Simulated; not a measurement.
**Band gap of fcc Pd at several levels of theory**

No measured gap is used here.

| level (code) | value (eV) | cell (Å³/atom) |
|---|---|---|
| LDA+SOC | 0.00 | 14.72 |
| BLYP | 0.00 | 14.72 |
| PBE+SOC | 0.00 | 14.72 |
| PBEsol+SOC | 0.00 | 14.72 |
| RPBE | 0.00 | 14.72 |
| r²SCAN+SOC | 0.00 | 14.72 |
| B3LYP (VWN-RPA form) | 0.00 | 15.86 |
| HSE06 | 0.00 | 14.72 |
| PBE0 | 0.00 | 14.72 |
| Hartree–Fock | ? | 29.01 |

Question: What belongs in the gaps?

Answer: 
- Hartree–Fock, value (eV): 5.22

Computed values are for a static lattice. Spin–orbit coupling is included only where a level's name says +SOC; with heavier elements it mostly lowers gaps and can invert bands. A gap of zero means that the bands touch or overlap; how far they overlap is not shown. The crystal itself was run without spin with BLYP, RPBE, B3LYP (VWN-RPA form), HSE06, PBE0, Hartree–Fock; a magnetic state was not tried in these runs. Hartree–Fock: the relaxed cell has about twice the measured volume, so its gap is that of a strongly expanded fcc crystal, not of Pd at its real density, where Pd is a metal. Values are at the measured cell; B3LYP (VWN-RPA form) at the level's own equilibrium cell; Hartree–Fock at the level's own relaxed cell. Cutoffs and k meshes differ between the levels. The program's density-functional and Hartree–Fock values are scalar-relativistic unless marked +SOC, with PAW data made under PBE.
